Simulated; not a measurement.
`CCC(=O)OC` + H₂O → `CCC(=O)O` + CH₃OH at 298.15 K and 1 bar (formal hydrolysis of a C–O bond).

Calculated with an electronic-structure code (gas phase, PBE0-D4/def2-TZVP geometries, no zero-point term in ΔE). CCSD(T)/CBS adds triple-zeta CCSD(T) − MP2 to the extrapolated MP2 energy (def2 sets, frozen cores). This one scheme is used for every species. One conformer a species, not always the lowest.

```
    species  CCSD(T)/CBS energy (Eh)  H − E (kJ/mol)  S (J/(mol·K))
`CCC(=O)OC`               -307.38118           333.4          353.0
        H₂O                -76.37941            66.4          188.7
 `CCC(=O)O`               -268.13670           255.9          316.4
      CH₃OH               -115.61712           146.3          238.2
```

H − E and S are ideal-gas, rigid-rotor, harmonic terms from PBE0-D4/def2-TZVP, for one conformer and one mirror image of each species. 1 Eh = 2625.50 kJ/mol, R = 8.31446 J/(mol·K).

**Question.** By hand: ΔE, ΔH, ΔS and ΔG.

**Answer.** ΔE = (-268.13670) + (-115.61712) − (-307.38118) − (-76.37941) = 0.00677 Eh = 17.8 kJ/mol. Δ(H − E) = 255.9 + 146.3 − 333.4 − 66.4 = 2.4, so ΔH = 20.2 kJ/mol. ΔS = 316.4 + 238.2 − 353.0 − 188.7 = 12.9 J/(mol·K). ΔG = 20.2 − 298.15 × (12.9)/1000 = 16.4 kJ/mol.

**Question.** By hand: the equilibrium constant, and the temperature at which ΔG would vanish if ΔH and ΔS stayed fixed.

**Answer.** log₁₀ K = −ΔG/(RT ln 10) = -2.9. ΔG = 0 at ΔH/ΔS = 1566 K, though so small a ΔS makes that figure unsure.

The number of gas molecules stays the same, so ΔS is small and ΔH decides. A doubt of 5 kJ/mol in ΔE shifts log₁₀ K by 0.9 here. Other conformers and mirror images would add mixing entropy, several J/(mol·K) or more a flexible species. Modes under 60 cm⁻¹, often nearly free rotors, make the harmonic entropy too high. These are equilibria of isolated gas molecules and say nothing of rates. Largest T1 diagnostic: 0.014 (customary marks: 0.02 for closed shells, 0.045 for open ones).

Wall times of runs on species here (3 to 14 atoms): PBE0-D4/def2-TZVP relaxation (4 runs), 0.8 to 57 s each on 2 to 4 threads, plus one NVIDIA H100 GPU for one of the runs; PBE0-D4/def2-TZVP vibrational analysis (4 runs), 0.8 s to 2.1 min each on 2 to 4 threads, plus one NVIDIA H100 GPU for one of the runs. The processor was Arm Neoverse V1 (where recorded). Some hosts and some GPUs were shared, so the times are rough. The program was a development build.
